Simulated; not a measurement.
# AlCl2H: molecular dynamics

Purpose: to follow the molecule's vibrations and see whether its bonds hold. The start is relaxed first. Runs: 250 steps of 1 fs at constant energy, with velocities drawn for 1000 K; 250 steps of 0.25 fs at constant energy, with velocities drawn for 200 K.

Program: an electronic-structure code. Level of theory: RKS r2SCAN/cc-pVDZ. These are calculated values, not measurements.

## 1. The starting structure

Bond lengths: Al1–Cl2 2.230 Å, Al1–Cl3 2.230 Å, Al1–H4 1.560 Å. Angles: Cl2–Al1–Cl3 120.0°, Cl2–Al1–H4 120.0°, Cl3–Al1–H4 120.0°.

Coordinates:

```xyz
4

Al    0.0000    0.0000    0.0000
Cl    0.0000    0.0000    2.2300
Cl    1.9312    0.0000   -1.1150
H    -1.3510    0.0000   -0.7800
```

## 2. Preparing the start

File input.yaml:

```yaml
crystal:
  periodic: [false, false, false]
  atoms:
    - { symbol: Al, position_ang: [0.0, 0.0, 0.0] }
    - { symbol: Cl, position_ang: [0.0, 0.0, 2.23] }
    - { symbol: Cl, position_ang: [1.9312, 0.0, -1.115] }
    - { symbol: H, position_ang: [-1.351, 0.0, -0.78] }
basis:
  gaussian: { orbitals: cc-pVDZ }
hamiltonian:
  xc: r2scan
relax:
  f_tol: 0.02
  max_steps: 40
```

Started as:

```
$ dft run input.yaml --threads 1 --pin off --max-ram 2048MiB --backend cpu --events-out ev --progress --plain --runs-dir out
```

The program printed, cut to the lines that bear on the results:

```text
Warning: RAYON_NUM_THREADS=1 ignored (pool sized by the plan → 1); use --threads N
[...]
Functional definition: r2SCAN
[...]
667 factors; integrals over basis functions are off by at most 4.1e-4 eV
[...]
mean field -31659.67776518 eV, -1163.4716981699 hartree, gradient 1.2e-5 eV, S^2 0.000000; 0 other end points of the search recorded, 0 dependent functions left out
[...]
reference -31659.67777536 eV, -1163.4716985442 hartree; 24, 24 occupied and 35, 35 virtual orbitals, 667 factors
relax step   1: F+E_penalty+E_count = -31659.67776518 eV  Δ(F+E_penalty+E_count) = +0.000e0 eV  max|allowed force component| = 1.528e0 eV/Å  Δτ_max = 0.0000 Å  (25 SCF iters, accepted)
[...]
relax step   4: F+E_penalty+E_count = -31659.87138696 eV  Δ(F+E_penalty+E_count) = -4.131e-3 eV  max|allowed force component| = 2.907e-2 eV/Å  Δτ_max = 0.0180 Å  (26 SCF iters, accepted)
[...]
relax step   5: F+E_penalty+E_count = -31659.87146718 eV  Δ(F+E_penalty+E_count) = -8.022e-5 eV  max|allowed force component| = 7.724e-4 eV/Å  Δτ_max = 0.0021 Å  (23 SCF iters, accepted)
667 factors; integrals over basis functions are off by at most 3.2e-4 eV
mean field -31659.87146718 eV, -1163.4788165872 hartree, gradient 7.7e-6 eV, S^2 0.000000; 1 other end points of the search recorded, 0 dependent functions left out
[...]
reference -31659.87147724 eV, -1163.4788169568 hartree; 24, 24 occupied and 35, 35 virtual orbitals, 667 factors
Total energy: -31659.87147724 eV, -1163.4788169568 hartree
Atom 0 at     0.011486    -0.000000     0.006637 Å, force     0.000772    -0.000000     0.000446 eV/Å
Atom 1 at     0.052493     0.000000     2.121718 Å, force     0.000136     0.000000    -0.000728 eV/Å
Atom 2 at     1.863696     0.000000    -1.015403 Å, force    -0.000562     0.000000     0.000482 eV/Å
Atom 3 at    -1.347474     0.000000    -0.777952 Å, force    -0.000347     0.000000    -0.000200 eV/Å
Dipole moment:    -0.222960    -0.000000    -0.128725 e Å
```

Wall time 15 s (1 thread of Arm Neoverse V2, shared host); peak memory 0.13 GiB.

Relaxation path:

| step | energy from step 1 (eV) | largest force component (eV/Å) |
| --- | --- | --- |
| 1 | 0.0000 | 1.5280 |
| 2 | -0.1857 | 0.3608 |
| 3 | -0.1895 | 0.1913 |
| 4 | -0.1936 | 0.0291 |
| 5 | -0.1937 | 0.0008 |

Step 1 is the start.

After: Bond lengths: Al1–Cl2 2.115 Å, Al1–Cl3 2.115 Å, Al1–H4 1.569 Å. Angles: Cl2–Al1–Cl3 117.8°, Cl2–Al1–H4 121.1°, Cl3–Al1–H4 121.1°.

## 3. Run 1

250 steps of 1 fs at constant energy, with velocities drawn for 1000 K, from the relaxed start.

File input.yaml:

```yaml
crystal:
  periodic: [false, false, false]
  atoms:
    - { symbol: Al, position_ang: [0.011486, 0.0, 0.006637] }
    - { symbol: Cl, position_ang: [0.052493, 0.0, 2.121718] }
    - { symbol: Cl, position_ang: [1.863696, 0.0, -1.015403] }
    - { symbol: H, position_ang: [-1.347474, 0.0, -0.777952] }
basis:
  gaussian: { orbitals: cc-pVDZ }
hamiltonian:
  xc: r2scan
md:
  timestep: 1.0
  n_steps: 250
  ensemble: nve
  temperature: 1000.0
  initial_velocities: maxwell_boltzmann
  seed: 781907
```

Started as:

```
$ dft run input.yaml --threads 1 --pin off --max-ram 2048MiB --backend cpu --events-out ev --progress --plain --runs-dir out
```

The program printed, cut to the lines that bear on the results:

```text
Warning: RAYON_NUM_THREADS=1 ignored (pool sized by the plan → 1); use --threads N
[...]
[... 1 set-up line as earlier in the session ...]
[...]
667 factors; integrals over basis functions are off by at most 3.5e-4 eV
[...]
mean field -31659.87146723 eV, -1163.4788165890 hartree, gradient 2.8e-5 eV, S^2 0.000000; 0 other end points of the search recorded, 0 dependent functions left out
[...]
reference -31659.87147729 eV, -1163.4788169586 hartree; 24, 24 occupied and 35, 35 virtual orbitals, 667 factors
md step     0: t =     0.00 fs  T =  1000.0 K  F+E_penalty+E_count = -31659.87146723 eV  E_kin = 0.258520 eV  conserved = -31659.61294723 eV  (23 SCF iters)
[...]
md step    19: t =    19.00 fs  T =   391.7 K  F+E_penalty+E_count = -31659.71263679 eV  E_kin = 0.101268 eV  conserved = -31659.61136839 eV  (26 SCF iters)
[...]
md step    38: t =    38.00 fs  T =   419.7 K  F+E_penalty+E_count = -31659.71897483 eV  E_kin = 0.108512 eV  conserved = -31659.61046263 eV  (27 SCF iters)
[...]
md step    57: t =    57.00 fs  T =   255.3 K  F+E_penalty+E_count = -31659.67831884 eV  E_kin = 0.066010 eV  conserved = -31659.61230838 eV  (26 SCF iters)
[...]
md step    74: t =    74.00 fs  T =   640.1 K  F+E_penalty+E_count = -31659.77793652 eV  E_kin = 0.165470 eV  conserved = -31659.61246697 eV  (26 SCF iters)
md step    75: t =    75.00 fs  T =   704.0 K  F+E_penalty+E_count = -31659.79486602 eV  E_kin = 0.182004 eV  conserved = -31659.61286223 eV  (27 SCF iters)
```

## 4. The log goes on: dynamics from the start

Output, continued, cut to the lines that bear on the results:

```text
md step    76: t =    76.00 fs  T =   698.6 K  F+E_penalty+E_count = -31659.79318621 eV  E_kin = 0.180605 eV  conserved = -31659.61258154 eV  (24 SCF iters)
[...]
md step   100: t =   100.00 fs  T =   603.1 K  F+E_penalty+E_count = -31659.76785955 eV  E_kin = 0.155907 eV  conserved = -31659.61195230 eV  (26 SCF iters)
[...]
md step   124: t =   124.00 fs  T =   550.7 K  F+E_penalty+E_count = -31659.75393567 eV  E_kin = 0.142358 eV  conserved = -31659.61157789 eV  (26 SCF iters)
[...]
md step   148: t =   148.00 fs  T =   376.6 K  F+E_penalty+E_count = -31659.70810983 eV  E_kin = 0.097359 eV  conserved = -31659.61075099 eV  (25 SCF iters)
[...]
md step   170: t =   170.00 fs  T =   309.6 K  F+E_penalty+E_count = -31659.69257172 eV  E_kin = 0.080030 eV  conserved = -31659.61254140 eV  (26 SCF iters)
md step   171: t =   171.00 fs  T =   236.9 K  F+E_penalty+E_count = -31659.67282935 eV  E_kin = 0.061255 eV  conserved = -31659.61157403 eV  (26 SCF iters)
```

## 5. More of the same log: dynamics from the start

The log, continued, cut to the lines that bear on the results:

```text
md step   172: t =   172.00 fs  T =   176.4 K  F+E_penalty+E_count = -31659.65609715 eV  E_kin = 0.045609 eV  conserved = -31659.61048857 eV  (24 SCF iters)
[...]
md step   191: t =   191.00 fs  T =   616.7 K  F+E_penalty+E_count = -31659.77063917 eV  E_kin = 0.159434 eV  conserved = -31659.61120516 eV  (25 SCF iters)
[...]
md step   210: t =   210.00 fs  T =   736.6 K  F+E_penalty+E_count = -31659.80331950 eV  E_kin = 0.190438 eV  conserved = -31659.61288103 eV  (26 SCF iters)
[...]
md step   229: t =   229.00 fs  T =   707.2 K  F+E_penalty+E_count = -31659.79473975 eV  E_kin = 0.182825 eV  conserved = -31659.61191518 eV  (25 SCF iters)
[...]
md step   248: t =   248.00 fs  T =   144.1 K  F+E_penalty+E_count = -31659.64798788 eV  E_kin = 0.037243 eV  conserved = -31659.61074524 eV  (27 SCF iters)
md step   249: t =   249.00 fs  T =   127.1 K  F+E_penalty+E_count = -31659.64348352 eV  E_kin = 0.032869 eV  conserved = -31659.61061464 eV  (22 SCF iters)
[...]
md step   250: t =   250.00 fs  T =   166.3 K  F+E_penalty+E_count = -31659.65379858 eV  E_kin = 0.043004 eV  conserved = -31659.61079440 eV  (24 SCF iters)
Total energy: -31659.65380859 eV, -1163.4708177815 hartree
Atom 0 at     0.124187     0.037433     0.081643 Å, force    -1.083608    -0.904364    -0.747238 eV/Å
Atom 1 at    -0.054786    -0.011192     2.190864 Å, force     0.400265     0.219056     0.043534 eV/Å
Atom 2 at     1.885372    -0.006946    -1.147132 Å, force    -0.354268     0.194995     0.505054 eV/Å
Atom 3 at    -1.353659    -0.364112    -0.584728 Å, force     1.037611     0.490313     0.198650 eV/Å
Dipole moment:    -0.081826     0.138530    -0.080005 e Å
```

Wall time 11 min (1 thread of Arm Neoverse V2, shared host); peak memory 0.11 GiB.

## 6. Frames and traces

The trajectory, every 13 steps (energies from step 0):

| time (fs) | T (K) | potential energy change (meV/atom) | total energy change (meV/atom) |
| --- | --- | --- | --- |
| 0.0 | 1000 | 0.0 | 0.00 |
| 13.0 | 373 | 41.0 | 0.55 |
| 26.0 | 565 | 28.3 | 0.23 |
| 39.0 | 471 | 34.6 | 0.40 |
| 52.0 | 309 | 44.8 | 0.13 |
| 65.0 | 272 | 47.5 | 0.43 |
| 78.0 | 554 | 29.2 | 0.41 |
| 91.0 | 552 | 29.1 | 0.14 |
| 104.0 | 621 | 25.0 | 0.45 |
| 117.0 | 829 | 11.3 | 0.20 |
| 130.0 | 251 | 49.0 | 0.57 |
| 143.0 | 600 | 25.8 | 0.01 |
| 156.0 | 332 | 43.9 | 0.65 |
| 169.0 | 337 | 42.9 | 0.04 |
| 182.0 | 451 | 36.0 | 0.54 |
| 195.0 | 637 | 23.7 | 0.25 |
| 208.0 | 558 | 29.0 | 0.40 |
| 221.0 | 768 | 15.2 | 0.15 |
| 234.0 | 539 | 30.2 | 0.39 |
| 247.0 | 209 | 51.6 | 0.44 |
| 250.0 | 166 | 54.4 | 0.54 |

time (fs), T (K) and a bar:
```
      0.0       1000 ##############################
     11.0        443 ###########
     22.0        413 ##########
     33.0        649 ##################
     43.0        451 ############
     54.0        105 
     65.0        272 ######
     76.0        699 ####################
     87.0        517 ##############
     98.0        408 ##########
    109.0        916 ###########################
    120.0        756 ######################
    130.0        251 #####
    141.0        441 ###########
    152.0        636 ##################
    163.0        138 #
    174.0        285 ######
    185.0        740 #####################
    196.0        539 ###############
    207.0        473 ############
    217.0        631 ##################
    228.0        793 #######################
    239.0        394 ##########
    250.0        166 ##
```

Maxima of the velocity power spectrum (cm⁻¹, relative height; resolution about 270 cm⁻¹): 170 (99), 470 (100), 1970 (72).

## 7. Snapshots as a file

Extended XYZ, with forces in eV/Å:

```xyz
4
time_fs=31.0 T=493 dE=0.1327
Al    0.125    0.017    0.055   -1.464   -0.536   -0.165
Cl   -0.041   -0.004    2.189    0.332    0.126   -0.357
Cl    1.870   -0.002   -1.121    0.219    0.117    0.143
H    -1.327   -0.234   -0.706    0.912    0.292    0.379
4
time_fs=62.0 T=146 dE=0.2229
Al    0.115   -0.041    0.088   -0.617    0.916   -1.173
Cl   -0.059    0.009    2.207    0.278   -0.199   -0.238
Cl    1.893    0.012   -1.161   -0.476   -0.221    0.745
H    -1.244    0.358   -0.799    0.815   -0.495    0.666
4
time_fs=94.0 T=519 dE=0.1255
Al    0.083    0.035    0.022   -1.382   -0.887    0.193
Cl    0.008   -0.009    2.151    0.163    0.223   -0.191
Cl    1.852   -0.006   -1.058    0.683    0.208   -0.259
H    -1.288   -0.409   -0.733    0.535    0.456    0.256
4
time_fs=125.0 T=598 dE=0.1043
Al   -0.078   -0.028   -0.022    1.382    0.445    0.117
Cl    0.107    0.006    2.082   -0.191   -0.162    0.124
Cl    1.878    0.007   -0.954   -0.696   -0.165    0.083
H    -1.383    0.311   -0.750   -0.495   -0.118   -0.324
4
time_fs=156.0 T=332 dE=0.1754
Al   -0.078    0.012   -0.063    0.846   -0.124    1.124
Cl    0.160   -0.002    2.032   -0.393    0.077    0.328
Cl    1.824   -0.003   -0.871    0.820    0.079   -0.754
H    -1.324   -0.157   -0.847   -1.273   -0.032   -0.698
4
time_fs=188.0 T=669 dE=0.0869
Al   -0.082   -0.001   -0.034    1.607   -0.005    0.531
Cl    0.118    0.001    2.072   -0.184    0.004    0.112
Cl    1.872    0.001   -0.937   -0.581    0.003   -0.061
H    -1.434   -0.014   -0.693   -0.842   -0.002   -0.582
4
time_fs=219.0 T=798 dE=0.0525
Al    0.055   -0.017    0.021   -0.587    0.422   -0.138
Cl    0.024    0.002    2.143    0.024   -0.107   -0.167
Cl    1.856    0.004   -1.045    0.454   -0.121   -0.048
H    -1.230    0.219   -0.894    0.109   -0.194    0.352
4
time_fs=250.0 T=166 dE=0.2177
Al    0.124    0.037    0.082   -1.084   -0.904   -0.747
Cl   -0.055   -0.011    2.191    0.400    0.219    0.043
Cl    1.885   -0.007   -1.147   -0.354    0.195    0.505
H    -1.354   -0.364   -0.585    1.038    0.490    0.199
```

On run 1: The temperature starts at 1000 K and averages 483 K in the second half, where it ranges from 81 to 824 K; a mean near half the start is what vibrations about a minimum give, since they share energy equally between motion and strain. The total energy strays from its start by at most 0.68 meV/atom, 2.1 % of the mean kinetic energy, fair for a step of 1 fs. No bond forms or breaks.

[end of part 1 of 2]
